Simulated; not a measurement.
Input:

Input:
```yaml
crystal:
  periodic: [false, false, false]
  atoms:
    - {symbol: C, position_ang: [-0.04018470, 1.15654088, 0.00773656]}
    - {symbol: S, position_ang: [-0.05235919, -0.66642908, -0.00484680]}
    - {symbol: H, position_ang: [1.27920297, -0.84038919, 0.00081397]}
    - {symbol: H, position_ang: [-1.08380254, 1.46636619, 0.00449144]}
    - {symbol: H, position_ang: [0.43713012, 1.54268855, 0.90584820]}
    - {symbol: H, position_ang: [0.44632472, 1.55495443, -0.88002423]}
basis:
  gaussian:
    orbitals: def2-TZVP
hamiltonian:
  xc: {name: PBE}
relax: {f_tol: 0.003, max_steps: 100}
```

What final total energy does it print?

-438.49387 Eh (PBE/def2-TZVP). The basis has 92 functions.
